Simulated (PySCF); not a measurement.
## Computed NMR parameters against published values

Atoms are numbered as in `[CH3:1][C:2]([CH3:3])([CH3:4])[NH2:5]`. Hydrogens are named by the atom that carries them.

PySCF 2.14 calculation with GFN2-xTB structure and shielding tensors at PBE0/pcSseg-1 (GIAO); a single conformation, no relativistic terms, gas phase, averaged over atoms made equivalent by symmetry, fast rotation or ring inversion.

Reference values: measured (solution, not stated per compound (mostly CDCl3 or CCl4); Pretsch, Buehlmann, Badertscher, Structure Determination of Organic Compounds, 4th ed. (2009)).
```csv
atoms,quantity,reference,computed,"computed, scaled"
C2,δ 13C,47.2,49.0,45.8
C1/C3/C4,δ 13C,32.9,34.4,31.4
H(C1)/H(C3)/H(C4),δ 1H,1.15,1.14,1.18
```

Computed shifts are σ(ref) − σ with the named reference compound (TMS for H and C) calculated as an isolated molecule at the same level. The measured values may be among those fitted. Shieldings were converted by linear fits to measured shifts (mostly CDCl3, TMS scale, for H and C): 13C (scatter 2.1 ppm rms, 2.3 ppm with the 2 outliers that the fit left out); 1H (scatter 0.16 ppm rms, 0.17 ppm with the 2 outliers that the fit left out). Occasional misses reach two or three times the rms, and more in compound classes unlike the fitted ones. H not on carbon is unscaled (vs computed TMS).

**Question.** How far are the unscaled 13C shifts from the references?

**Answer.** Mean signed difference +1.65 ppm, mean absolute 1.65 ppm over 2 comparisons; the largest is +1.8 ppm at C2 (fully substituted sp3 carbon bonded to N).

Time and hardware: the PBE0/pcSseg-1 NMR shielding run behind this (16 atoms in its input) needed 9.5 s of wall time on one thread (processor not recorded).
